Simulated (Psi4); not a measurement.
# One shape, several levels: C4H− (SMILES [C-]#CC#C)

Aim: a comparison of 3 runs (HF/STO-3G, HSE06/def2-SVPD, wB97X-V/def2-SVPD) of C4H−. 

Program for the calculation: Psi4 1.11.

5 further runs of the same task are left out: 5 that didn't finish.

## 1. The structure to begin with

C4H−: 5 atoms, total charge -1, spin state singlet. As SMILES, `[C-]#CC#C`. The C4–H5 distance was set to 1.584 Å, away from the relaxed value. At this shape a bond of the SMILES string is far longer than usual.

Bond lengths: C1–C2 1.246 Å, C2–C3 1.362 Å, C3–C4 1.216 Å. Angles: C1–C2–C3 179.7°, C2–C3–C4 179.1°. A long bond or contact: C4–H5 1.584 Å.

## 2. The energy at HF/STO-3G (run 1)

c4h.in

```
memory 1600 mb

molecule molecule1 {
  -1 1
  C      0.678265    -2.445058     1.674034
  C      0.399895    -1.439268     0.993134
  C      0.097165    -0.343868     0.242684
  C     -0.189405     0.636232    -0.418426
  H     -0.530780     1.903020    -1.306880
  symmetry c1
  no_reorient
  no_com
}

set globals {
  puream        true
  e_convergence 1e-09
  d_convergence 1e-08
  scf_type      pk
}

e_tot, wfn = energy("scf/STO-3G", return_wfn=True)
oeprop(wfn, "LOWDIN_CHARGES", "MAYER_INDICES", "DIPOLE", title="SCF")
print_variables()
```

Launch:

```sh
$ psi4 -i c4h.in -o c4h.out -n 1
```

c4h.out:

```text
[...]
  Running in c1 symmetry.
[...]
  Nuclear repulsion =   69.099090421753942
[...]
  Multiplicity = 1
[...]
  Nalpha       = 13
  Nbeta        = 13
[...]
    Number of basis functions: 21
[...]
   @RHF iter   1:  -149.63075142370866   -2.38836e+00   1.42419e-02 ADIIS/DIIS
[...]
   @RHF iter  12:  -149.71156259038932   -1.70530e-12   9.01392e-09 DIIS
[...]
    Orbital Energies [Eh]
    ---------------------
    Doubly Occupied:
       1A    -10.775901     2A    -10.727630     3A    -10.584310
       4A    -10.545099     5A     -0.732128     6A     -0.607113
       7A     -0.421644     8A     -0.272911     9A     -0.158298
      10A     -0.158290    11A     -0.027602    12A      0.033999
      13A      0.034004
[...]
  @RHF Final Energy:  -149.71156259038932
   => Energetics <=
    Nuclear Repulsion Energy =             69.0990904217539423
    One-Electron Energy =                -347.7354584563620392
    Two-Electron Energy =                 128.9248054442187765
    Total Energy =                       -149.7115625903893203
[...]
 Multipole Moments:
 ------------------------------------------------------------------------------------
     Multipole            Electronic (a.u.)      Nuclear  (a.u.)        Total (a.u.)
 ------------------------------------------------------------------------------------
 L = 1.  Multiply by 2.5417464519 to convert [e a0] to [Debye]
 Dipole X            :        -11.0016979           10.1756839           -0.8260141
 Dipole Y            :         40.1459318          -37.1307600            3.0151719
 Dipole Z            :        -27.8602163           25.7790315           -2.0811848
 Magnitude           :                                                    3.7556478
[...]
```

Run time: 2.2 s. Hardware: 1 thread of Intel Xeon 6975P-C (Granite Rapids), shared host; peak memory 0.18 GiB.

## 3. A single-point energy at HSE06/def2-SVPD (run 2)

run.py

```python
import psi4

psi4.set_memory(1600000000)
psi4.set_num_threads(1)
psi4.set_output_file('c4h.out', False)

molecule = psi4.geometry("""
-1 1
C      1.28173509    -4.62048998     3.16346578
C      0.75569203    -2.71982234     1.87675127
C      0.18361524    -0.64981634     0.45860629
C     -0.35792358     1.20230423    -0.79071054
H     -1.00302883     3.59618661    -2.46964528
units au
symmetry c1
no_reorient
no_com
""")

psi4.set_options({
    'basis': 'def2-SVPD',
    'puream': True,
    'e_convergence': 1e-09,
    'd_convergence': 1e-08,
    'scf_type': 'pk',
    'dft_radial_points': 99,
    'dft_spherical_points': 590,
})

result, w = psi4.energy("hse06", return_wfn=True)
print('E =', round(result, 9))
```

Launch:

```sh
$ python run.py
```

c4h.out:

```text
[...]
  Running in c1 symmetry.
[...]
  Nuclear repulsion =   69.099090477425534
[...]
  Multiplicity = 1
[...]
  Nalpha       = 13
  Nbeta        = 13
[...]
    Number of basis functions: 88
[...]
   @RKS iter   1:  -152.10243844849398   -4.19387e-01   8.32039e-03 ADIIS/DIIS
[...]
   @RKS iter  13:  -152.51552805774006    1.00329e-11   2.38673e-09 DIIS
[...]
    Orbital Energies [Eh]
    ---------------------
    Doubly Occupied:
       1A    -10.080127     2A    -10.071391     3A     -9.991826
       4A     -9.989903     5A     -0.595631     6A     -0.511001
       7A     -0.390805     8A     -0.257483     9A     -0.152579
      10A     -0.152577    11A     -0.049033    12A     -0.036089
      13A     -0.036079
[...]
  @RKS Final Energy:  -152.51552805774006
   => Energetics <=
    Nuclear Repulsion Energy =             69.0990904774255341
    One-Electron Energy =                -346.3736606868291688
    Two-Electron Energy =                 141.6792608726245817
    DFT Exchange-Correlation Energy =     -16.9202187209610102
    Empirical Dispersion Energy =           0.0000000000000000
    VV10 Nonlocal Energy =                  0.0000000000000000
    Total Energy =                       -152.5155280577400561
[...]
 Multipole Moments:
 ------------------------------------------------------------------------------------
     Multipole            Electronic (a.u.)      Nuclear  (a.u.)        Total (a.u.)
 ------------------------------------------------------------------------------------
 L = 1.  Multiply by 2.5417464519 to convert [e a0] to [Debye]
 Dipole X            :        -11.1235015           10.1756839           -0.9478176
 Dipole Y            :         40.5840184          -37.1307600            3.4532584
 Dipole Z            :        -28.1609112           25.7790315           -2.3818797
 Magnitude           :                                                    4.3007793
[...]
```

The script printed:

```text
E = -152.515528058
```

Run time: 26 s. Hardware: 1 thread of Intel Xeon 6975P-C (Granite Rapids), shared host; peak memory 1 GiB.

## 4. The energy at wB97X-V/def2-SVPD (run 3)

c4h.json

```json
{
  "schema_name": "qcschema_input",
  "schema_version": 1,
  "molecule": {
    "schema_name": "qcschema_molecule",
    "schema_version": 2,
    "symbols": ["C", "C", "C", "C", "H"],
    "geometry": [1.28173509, -4.62048998, 3.16346578, 0.75569203, -2.71982234, 1.87675127, 0.18361524, -0.64981634, 0.45860629, -0.35792358, 1.20230423, -0.79071054, -1.00302883, 3.59618661, -2.46964528],
    "molecular_charge": -1,
    "molecular_multiplicity": 1,
    "fix_symmetry": "c1",
    "fix_com": true,
    "fix_orientation": true
  },
  "driver": "energy",
  "model": {
    "method": "wb97x-v",
    "basis": "def2-SVPD"
  },
  "keywords": {
    "puream": true,
    "e_convergence": 1e-09,
    "d_convergence": 1e-08,
    "scf_type": "pk",
    "dft_radial_points": 99,
    "dft_spherical_points": 590
  }
}
```

Launch:

```sh
$ psi4 --qcschema c4h.json -n 1 --memory 1600MB
```

stdout:

```text
[...]
  Running in c1 symmetry.
[...]
  Nuclear repulsion =   69.099090477425534
[...]
  Multiplicity = 1
[...]
  Nalpha       = 13
  Nbeta        = 13
[...]
    Number of basis functions: 88
[...]
   @RKS iter   1:  -152.41821388488762   -1.05838e+00   6.09480e-03 DIIS/ADIIS
[...]
   @RKS iter  12:  -152.63966707978418   -3.51008e-11   7.12480e-09 DIIS
[...]
    Orbital Energies [Eh]
    ---------------------
    Doubly Occupied:
       1A    -10.144405     2A    -10.138684     3A    -10.051620
       4A    -10.046909     5A     -0.721347     6A     -0.630513
       7A     -0.503382     8A     -0.367947     9A     -0.265028
      10A     -0.265026    11A     -0.156962    12A     -0.129488
      13A     -0.129483
[...]
  @RKS Final Energy:  -152.63966707978418
   => Energetics <=
    Nuclear Repulsion Energy =             69.0990904774255341
    One-Electron Energy =                -346.2728856030614111
    Two-Electron Energy =                 139.5815500567681227
    DFT Exchange-Correlation Energy =     -15.1513551585157238
    Empirical Dispersion Energy =           0.0000000000000000
    VV10 Nonlocal Energy =                  0.1039331475992991
    Total Energy =                       -152.6396670797841750
[...]
 Multipole Moments:
 ------------------------------------------------------------------------------------
     Multipole            Electronic (a.u.)      Nuclear  (a.u.)        Total (a.u.)
 ------------------------------------------------------------------------------------
 L = 1.  Multiply by 2.5417464519 to convert [e a0] to [Debye]
 Dipole X            :        -11.1442402           10.1756839           -0.9685564
 Dipole Y            :         40.6580531          -37.1307600            3.5272931
 Dipole Z            :        -28.2114394           25.7790315           -2.4324079
 Magnitude           :                                                    4.3927789
[...]
```

The result, in JSON:

```text
{
 "driver": "energy",
 "model": {
  "method": "wb97x-v",
  "basis": "def2-SVPD"
 },
 "success": true,
 "return_result": -152.63966707978418,
 "properties": {
  "calcinfo_nbasis": 88,
  "calcinfo_nmo": 88,
  "calcinfo_nalpha": 13,
  "calcinfo_nbeta": 13,
  "calcinfo_natom": 5,
  "nuclear_repulsion_energy": 69.09909047742553,
  "return_energy": -152.63966707978418,
  "scf_one_electron_energy": -346.2728856030614,
  "scf_two_electron_energy": 139.58155005676812,
  "scf_vv10_energy": 0.1039331475992991,
  "scf_xc_energy": -15.151355158515724,
  "scf_dipole_moment": [-0.9685563958053418, 3.5272930851695037, -2.4324078845239114],
  "scf_total_energy": -152.63966707978418,
  "scf_iterations": 12
 }
}
```

Run time: 43 s. Hardware: 1 thread of Intel Xeon 6975P-C (Granite Rapids), shared host; peak memory 1 GiB.

## 5. Overview of the runs

```csv
run,level,properties,integration grid,energy (Eh),HOMO energy (eV),LUMO energy (eV),HOMO–LUMO gap (eV),wall time
1,HF/STO-3G,"(lowdin, mayer, dipole)",–,-149.711563,0.93,12.69,11.77,2.2 s
2,HSE06/def2-SVPD,–,99 radial × 590 angular,-152.515528,-0.98,2.07,3.05,26 s
3,wB97X-V/def2-SVPD,–,99 radial × 590 angular,-152.639667,-3.52,4.59,8.11,43 s
```

## 6. Results

```
                                                    quantity          value
                                         run 3: total energy  -152.63967 Eh
                                          run 3: HOMO energy       -3.52 eV
                                          run 3: LUMO energy        4.59 eV
run 3: HOMO–LUMO gap (to an unbound level, set by the basis)        8.11 eV
```

What this shows: The HOMO–LUMO gap runs from 3.05 eV (HSE06/def2-SVPD) to 11.77 eV (HF/STO-3G). The two ends differ in method and basis. The empty levels of an anion lie above zero and hang on the basis. Totals of different functionals can't be ranked against each other. In run 1 the HOMO lies above zero, so the outermost electron may be held by the basis alone. In run 1 the basis is minimal, so the values are rough. All runs together took 72 s, the longest 43 s.
